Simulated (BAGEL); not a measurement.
**One shape, several levels: doublet [BH3]−**

Wanted: a comparison of 6 runs (UHF/STO-3G, UHF/3-21G, ROHF/def2-TZVPPD, UHF/def2-TZVPPD, CASPT2(7,7)/6-31G*, FCI/3-21G) of doublet [BH3]−. 

The results are computed with BAGEL 1.2.2.

12 further runs of the same task are left out: 12 set aside as unsound or not needed.

## (1) The system as given

The species is [BH3]− (4 atoms), meant as a doublet with charge -1. SMILES of the parent species: `[H]B([H])[H]`. The shape is that of a GFN2-xTB optimisation. That shape belongs to the parent species and isn't relaxed for this state.

Bond lengths: B1–H2 1.164 Å, B1–H3 1.165 Å, B1–H4 1.165 Å. Angles: H2–B1–H3 120.0°, H2–B1–H4 120.0°, H3–B1–H4 120.0°.

## (2) The energy at UHF/STO-3G (density fitting with qzvpp-jkfit) (run 1)

Input file input.json:

```json
{ "bagel": [

{
  "title": "molecule",
  "basis": "sto-3g",
  "df_basis": "qzvpp-jkfit",
  "angstrom": true,
  "geometry": [
    { "atom": "B", "xyz": [       0.000060,       0.000030,      -0.001400 ] },
    { "atom": "H", "xyz": [       1.163870,      -0.030320,       0.015280 ] },
    { "atom": "H", "xyz": [      -0.555340,       1.023410,      -0.018650 ] },
    { "atom": "H", "xyz": [      -0.608600,      -0.993120,       0.004770 ] }
  ]
},

{ "title": "uhf", "charge": -1, "nopen": 1 },

{ "title": "print", "file": "orbitals.molden", "orbitals": true }

]}
```

Launch:

```bash
$ BAGEL_NUM_THREADS=1 BAGEL input.json > input.out
```

What it wrote:

```text
* using 1 threads per process

  ===============================================================
  ===============================================================

  *** Geometry ***

  { "atom" : "B", "xyz" : [      0.000113,      0.000057,     -0.002646 ] },
  { "atom" : "H", "xyz" : [      2.199396,     -0.057296,      0.028875 ] },
  { "atom" : "H", "xyz" : [     -1.049441,      1.933965,     -0.035243 ] },
  { "atom" : "H", "xyz" : [     -1.150087,     -1.876725,      0.009014 ] },

  Number of auxiliary basis functions:      129

  Since a DF basis is specified, we compute 2- and 3-index integrals:
    o Being stored without compression. Storage requirement is 0.000 GB

  Number of basis functions:        8
  Number of electrons      :        8

    * METHOD: MOLECULE                             0.01

  *** Open-shell HF ***

  === Nuclear Repulsion ===
     7.6030819077

      * DIIS with orbital gradients will be used.

  === UHF iteration (sto-3g) ===
      0        -25.84185094          0.05439352           0.00
      1        -25.86630837          0.00898253           0.00
      2        -25.86763509          0.00220870           0.00
      3        -25.86798364          0.00003657           0.00
      4        -25.86804508          0.00001060           0.00
      5        -25.86806974          0.00000491           0.00
      6        -25.86807462          0.00000246           0.00
      7        -25.86807603          0.00000014           0.00
      8        -25.86807602          0.00000033           0.00
      9        -25.86807603          0.00000000           0.00
    * SCF iteration converged.

    * S^2 (UHF) is 0.7625

    * Permanent dipole moment:
           (   -0.000114,    -0.000111,    -0.000292) a.u.

    * METHOD: UHF                                  0.02

    * METHOD: PRINT                                0.00

  ===============================================================
```

Run time: 0.18 s. Hardware: 1 thread of Arm Neoverse V2, shared host.

## (3) The energy at UHF/3-21G (density fitting with qzvpp-jkfit) (run 2)

input.json: that of step 2 with these lines changed.

```diff
@@ -4,3 +4,3 @@
   "title": "molecule",
-  "basis": "sto-3g",
+  "basis": "3-21g",
   "df_basis": "qzvpp-jkfit",
```

Launch:

```bash
$ BAGEL_NUM_THREADS=1 BAGEL input.json > input.out
```

What it wrote:

```text
* using 1 threads per process

  ===============================================================
  ===============================================================

  *** Geometry ***

  { "atom" : "B", "xyz" : [      0.000113,      0.000057,     -0.002646 ] },
  { "atom" : "H", "xyz" : [      2.199396,     -0.057296,      0.028875 ] },
  { "atom" : "H", "xyz" : [     -1.049441,      1.933965,     -0.035243 ] },
  { "atom" : "H", "xyz" : [     -1.150087,     -1.876725,      0.009014 ] },

  Number of auxiliary basis functions:      129

  Since a DF basis is specified, we compute 2- and 3-index integrals:
    o Being stored without compression. Storage requirement is 0.000 GB

  Number of basis functions:       15
  Number of electrons      :        8

    * METHOD: MOLECULE                             0.01

  *** Open-shell HF ***

  === Nuclear Repulsion ===
     7.6030819077

      * DIIS with orbital gradients will be used.

  === UHF iteration (3-21g) ===
      0        -26.14717432          0.06896886           0.00
      1        -26.17929699          0.01264068           0.00
      2        -26.18113999          0.00301703           0.00
      3        -26.18136215          0.00070883           0.00
      4        -26.18144336          0.00004722           0.00
      5        -26.18146379          0.00003506           0.00
      6        -26.18147188          0.00000774           0.00
      7        -26.18147384          0.00000272           0.00
      8        -26.18147417          0.00000029           0.00
      9        -26.18147417          0.00000004           0.00
     10        -26.18147417          0.00000001           0.00
     11        -26.18147417          0.00000000           0.00
    * SCF iteration converged.

    * S^2 (UHF) is 0.7616

    * Permanent dipole moment:
           (   -0.000216,    -0.000217,    -0.001846) a.u.

    * METHOD: UHF                                  0.03

    * METHOD: PRINT                                0.00

  ===============================================================
```

It took 0.18 s on 1 thread of Arm Neoverse V2, shared host.

## (4) The energy at ROHF/def2-TZVPPD (density fitting with qzvpp-jkfit) (run 3)

input.json: that of step 3 with these lines changed.

```diff
@@ -4,3 +4,3 @@
   "title": "molecule",
-  "basis": "3-21g",
+  "basis": "def2-tzvppd.json",
   "df_basis": "qzvpp-jkfit",
@@ -15,3 +15,3 @@
 
-{ "title": "uhf", "charge": -1, "nopen": 1 },
+{ "title": "rohf", "charge": -1, "nopen": 1 },
```

The basis set def2-TZVPPD is read from a file made from the Basis Set Exchange's data (not shown).

Launch:

```bash
$ BAGEL_NUM_THREADS=1 BAGEL input.json > input.out
```

What it wrote:

```text
* using 1 threads per process

  ===============================================================
  ===============================================================

  *** Geometry ***

  { "atom" : "B", "xyz" : [      0.000113,      0.000057,     -0.002646 ] },
  { "atom" : "H", "xyz" : [      2.199396,     -0.057296,      0.028875 ] },
  { "atom" : "H", "xyz" : [     -1.049441,      1.933965,     -0.035243 ] },
  { "atom" : "H", "xyz" : [     -1.150087,     -1.876725,      0.009014 ] },

  Number of auxiliary basis functions:      129

  Since a DF basis is specified, we compute 2- and 3-index integrals:
    o Being stored without compression. Storage requirement is 0.008 GB

  Number of basis functions:       88
  Number of electrons      :        8

    * METHOD: MOLECULE                             0.03

  *** Open-shell HF ***

  === Nuclear Repulsion ===
     7.6030819077

      * DIIS with orbital gradients will be used.

  === ROHF iteration (def2-tzvppd.json) ===
      0        -26.28836260          0.04040113           0.01
      1        -26.35328184          0.01060048           0.01
      2        -26.35911269          0.00276044           0.01
      3        -26.35999559          0.00115811           0.01
      4        -26.36032907          0.00051455           0.01
      5        -26.36044610          0.00008164           0.01
      6        -26.36044891          0.00000701           0.01
      7        -26.36044919          0.00000260           0.01
      8        -26.36044922          0.00000188           0.01
      9        -26.36044923          0.00000125           0.01
     10        -26.36044924          0.00000045           0.01
     11        -26.36044923          0.00000016           0.01
     12        -26.36044924          0.00000007           0.01
     13        -26.36044924          0.00000002           0.01
     14        -26.36044924          0.00000001           0.01
     15        -26.36044924          0.00000000           0.01
    * SCF iteration converged.

    * S^2 (ROHF) is 0.7500

    * Permanent dipole moment:
           (   -0.000071,    -0.000328,    -0.012277) a.u.

    * METHOD: ROHF                                 0.20

    * METHOD: PRINT                                0.01

  ===============================================================
```

Run time: 0.38 s. Hardware: 1 thread of Arm Neoverse V2, shared host.

Runs 4 to 5 aren't shown in full; the table further down has their settings and results.

## (5) A single-point energy at FCI/3-21G (density fitting with qzvpp-jkfit) (run 6)

input.json: that of step 4 with these lines changed.

```diff
@@ -4,5 +4,5 @@
   "title": "molecule",
-  "basis": "def2-tzvppd.json",
+  "basis": "3-21g",
   "df_basis": "qzvpp-jkfit",
-  "angstrom": true,
+  "angstrom": "true",
   "geometry": [
@@ -15,5 +15,13 @@
 
-{ "title": "rohf", "charge": -1, "nopen": 1 },
+{
+  "title": "hf"
+},
 
-{ "title": "print", "file": "orbitals.molden", "orbitals": true }
+{
+  "title": "fci",
+  "nstate": 1,
+  "charge": -1,
+  "ncore": 1,
+  "nspin": 1
+}
```

Launch:

```bash
$ BAGEL_NUM_THREADS=1 BAGEL input.json > input.out
```

What it wrote:

```text
* using 1 threads per process

  ===============================================================
  ===============================================================

  *** Geometry ***

  { "atom" : "B", "xyz" : [      0.000113,      0.000057,     -0.002646 ] },
  { "atom" : "H", "xyz" : [      2.199396,     -0.057296,      0.028875 ] },
  { "atom" : "H", "xyz" : [     -1.049441,      1.933965,     -0.035243 ] },
  { "atom" : "H", "xyz" : [     -1.150087,     -1.876725,      0.009014 ] },

  Number of auxiliary basis functions:      129

  Since a DF basis is specified, we compute 2- and 3-index integrals:
    o Being stored without compression. Storage requirement is 0.000 GB

  Number of basis functions:       15
  Number of electrons      :        8

[... 17 lines left out ...]
    * SCF iteration converged.
[... 1 line left out ...]
    * Permanent dipole moment:
[... 22 lines left out ...]
 Space is made up of 4 determinants.
  o forming links

     guess   0:   closed 111...........       open ...1..........

  === FCI iteration ===

      0  0       -26.15799406     7.19e-04      0.36
      1  0       -26.24809935     2.85e-04      0.35
      2  0       -26.25904505     9.22e-05      0.34
[... 10 lines of this table left out ...]
     13  0 *     -26.26015724     5.54e-11      0.31

     * ci vector, state   0, <S^2> = 0.7500
       222a..........    -0.9649401958
       a22b..a.......     0.0635261167
       2a2a...b......    -0.0603524940
       22aa....b.....    -0.0603423677
       a22a..b.......     0.0575772097
       2b2a...a......     0.0550426034
       22ba....a.....     0.0550339395
       222......a....    -0.0500768716

    * METHOD: FCI                                  5.03

  ===============================================================
```

Wall time 5.4 s (1 thread of Arm Neoverse V2, shared host); peak memory 0.25 GiB.

## (6) The series

```tsv
run	level	iteration cap	active rule	energy (Eh)	⟨S²⟩	wall time
1	UHF/STO-3G (density fitting with qzvpp-jkfit)	–	–	-25.868076	0.762	0.18 s
2	UHF/3-21G (density fitting with qzvpp-jkfit)	–	–	-26.181474	0.762	0.18 s
3	ROHF/def2-TZVPPD (density fitting with qzvpp-jkfit)	–	–	-26.360449	0.750	0.38 s
4	UHF/def2-TZVPPD (density fitting with qzvpp-jkfit)	–	–	-26.362866	0.758	0.34 s
5	CASPT2(7,7)/6-31G* (density fitting with qzvpp-jkfit, spherical functions)	200	valence	-26.419815	–	0.82 s
6	FCI/3-21G (density fitting with qzvpp-jkfit)	–	–	-26.260157	–	5.4 s
```

## (7) Results

| quantity | value |
| --- | --- |
| run 6: total energy | -26.26016 Eh |

In words: Against full CI in this basis: UHF +78.7 mEh. In run 1 the basis is minimal, so the values are rough. All runs together took 7.3 s, the longest 5.4 s.
